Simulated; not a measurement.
Pulling on the C1–H2 bond in CH2 (SMILES [CH2]) (multiplicity 3 held, fragments rigid). Energies count from the point at 1.078 Å.
Geometry at that point (charge 0, multiplicity 3):
```xyz
3

C     -0.0004     0.1031     0.0000
H     -0.9952    -0.3128     0.0000
H      0.9974    -0.3058     0.0000
```

Unrestricted levels (U-) break spin symmetry where that is lower. Active spaces are followed from a long bond inwards. Full CI gives the lowest state of the spin. Curves can end on different states.

Correlated levels freeze the cores.

Programs: an electronic-structure code (Gaussian orbitals). Values without a source in brackets are computed.

The comparison value is 103.04 kcal/mol (FCI/cc-pVDZ). Full CI is exact for the correlated electrons in its own basis alone.

Question: Order these levels by the size of their error in the energy at R = 3.450 Å, against full CI in the same basis, smallest first: U-MP2/cc-pVDZ, U-HF/cc-pVDZ, SC-NEVPT2 on CASSCF(4,4)/cc-pVDZ. Give each level's value less the comparison value.

Answer: SC-NEVPT2 on CASSCF(4,4)/cc-pVDZ (-0.68 kcal/mol), U-MP2/cc-pVDZ (8.71 kcal/mol), U-HF/cc-pVDZ (-11.40 kcal/mol)

Doubts at one or more of the structures used: a spin-contaminated determinant (U-MP2/cc-pVDZ, U-HF/cc-pVDZ).

The program is a quantum-chemistry and plane-wave code.
